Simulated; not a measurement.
Molecular dynamics of BFH$_{3}$N

input.yaml

```yaml
crystal:
  periodic: [false, false, false]
  atoms:
    - { symbol: B, position_ang: [0.065605, 0.016618, -0.045611] }
    - { symbol: F, position_ang: [-0.029242, -0.647602, 1.111453] }
    - { symbol: "N", position_ang: [1.271661, 0.01074, -0.728812] }
    - { symbol: H, position_ang: [2.099556, -0.480389, -0.388668] }
    - { symbol: H, position_ang: [1.405868, 0.49701, -1.612688] }
    - { symbol: H, position_ang: [-0.899047, 0.603624, -0.465673] }
basis:
  gaussian: { orbitals: def2-mTZVP }
hamiltonian:
  xc: lda
md:
  timestep: 2.5
  n_steps: 40
  ensemble: nvt_langevin
  temperature: 700.0
  initial_velocities: maxwell_boltzmann
  seed: 38484
  friction: 0.01
```

Run as:

```bash
$ dft run input.yaml --threads 2 --pin off --max-ram 3072MiB --backend cpu --events-out ev --progress --plain --runs-dir out
```

It starts from a relaxed structure.

Output, in part (one step line in 2, the closing report, with atoms numbered from 0):

```
md step     0: t =     0.00 fs  T =   583.3 K  F+E_penalty+E_count = -4898.93762955 eV  E_kin = 0.452410 eV  (25 SCF iters)
md step     2: t =     5.00 fs  T =   392.2 K  F+E_penalty+E_count = -4898.58294420 eV  E_kin = 0.304165 eV  (29 SCF iters)
md step     4: t =    10.00 fs  T =   457.5 K  F+E_penalty+E_count = -4898.39724554 eV  E_kin = 0.354851 eV  (29 SCF iters)
md step     6: t =    15.00 fs  T =   656.1 K  F+E_penalty+E_count = -4898.12954684 eV  E_kin = 0.508813 eV  (29 SCF iters)
md step     8: t =    20.00 fs  T =   455.7 K  F+E_penalty+E_count = -4898.40247765 eV  E_kin = 0.353461 eV  (28 SCF iters)
md step    10: t =    25.00 fs  T =   760.7 K  F+E_penalty+E_count = -4898.64884523 eV  E_kin = 0.589935 eV  (27 SCF iters)
md step    12: t =    30.00 fs  T =   748.3 K  F+E_penalty+E_count = -4898.27882892 eV  E_kin = 0.580385 eV  (36 SCF iters)
md step    14: t =    35.00 fs  T =   633.3 K  F+E_penalty+E_count = -4898.05908427 eV  E_kin = 0.491163 eV  (35 SCF iters)
md step    16: t =    40.00 fs  T =   816.6 K  F+E_penalty+E_count = -4898.05131092 eV  E_kin = 0.633302 eV  (27 SCF iters)
md step    18: t =    45.00 fs  T =  1049.0 K  F+E_penalty+E_count = -4898.42120277 eV  E_kin = 0.813555 eV  (28 SCF iters)
md step    20: t =    50.00 fs  T =   721.3 K  F+E_penalty+E_count = -4898.02768022 eV  E_kin = 0.559419 eV  (29 SCF iters)
md step    22: t =    55.00 fs  T =   545.9 K  F+E_penalty+E_count = -4898.30356793 eV  E_kin = 0.423350 eV  (28 SCF iters)
md step    24: t =    60.00 fs  T =   536.5 K  F+E_penalty+E_count = -4898.29861452 eV  E_kin = 0.416058 eV  (34 SCF iters)
md step    26: t =    65.00 fs  T =   708.6 K  F+E_penalty+E_count = -4898.45002925 eV  E_kin = 0.549540 eV  (27 SCF iters)
md step    28: t =    70.00 fs  T =   806.2 K  F+E_penalty+E_count = -4898.47308556 eV  E_kin = 0.625257 eV  (28 SCF iters)
md step    30: t =    75.00 fs  T =   705.9 K  F+E_penalty+E_count = -4898.36980136 eV  E_kin = 0.547481 eV  (28 SCF iters)
md step    32: t =    80.00 fs  T =   564.3 K  F+E_penalty+E_count = -4898.35187293 eV  E_kin = 0.437613 eV  (29 SCF iters)
md step    34: t =    85.00 fs  T =   761.2 K  F+E_penalty+E_count = -4898.64717103 eV  E_kin = 0.590384 eV  (28 SCF iters)
md step    36: t =    90.00 fs  T =   705.5 K  F+E_penalty+E_count = -4898.43842998 eV  E_kin = 0.547184 eV  (35 SCF iters)
md step    38: t =    95.00 fs  T =   628.2 K  F+E_penalty+E_count = -4898.49939981 eV  E_kin = 0.487175 eV  (30 SCF iters)
md step    40: t =   100.00 fs  T =   671.1 K  F+E_penalty+E_count = -4898.49401614 eV  E_kin = 0.520487 eV  (26 SCF iters)
Total energy: -4898.49404826 eV, -180.0163359550 hartree
Atom 0 at     0.564618     0.153698     0.116403 Å, force     1.642888    -1.667565     1.012024 eV/Å
Atom 1 at    -0.064068    -0.936727     0.694773 Å, force     0.705037     1.272281    -0.960570 eV/Å
Atom 2 at     1.927394    -0.000793    -0.249214 Å, force    -0.579810    -2.879478     0.504660 eV/Å
Atom 3 at     2.256376    -1.060384    -0.075052 Å, force    -0.280422     3.016472    -0.815098 eV/Å
Atom 4 at     2.558102     0.669616    -0.735342 Å, force    -0.551017    -0.768299     0.518939 eV/Å
Atom 5 at     0.114628     1.212033     0.200333 Å, force    -0.936676     1.026589    -0.259954 eV/Å
Dipole moment:     0.452009     0.101790    -0.250015 e Å
```

The run went to its last step. A step of 2.5 fs is long for free X–H stretches (periods near 10 fs) and can bias their spread and the temperature. A run of 0.1 ps of so small a system gives no equilibrium averages.

The same pairs are bonded in the first frame and the last. Pairs count as bonded within 1.25 times the sum of covalent radii (0.12 Å more for H–H).

Last frame:

```xyz
6
Properties=species:S:1:pos:R:3
B 0.565 0.154 0.116
F -0.064 -0.937 0.695
N 1.927 -0.001 -0.249
H 2.256 -1.060 -0.075
H 2.558 0.670 -0.735
H 0.115 1.212 0.200
```

Run time: 28 s on 2 threads of Arm Neoverse N1 (shared host), peak memory 0.1 GiB.
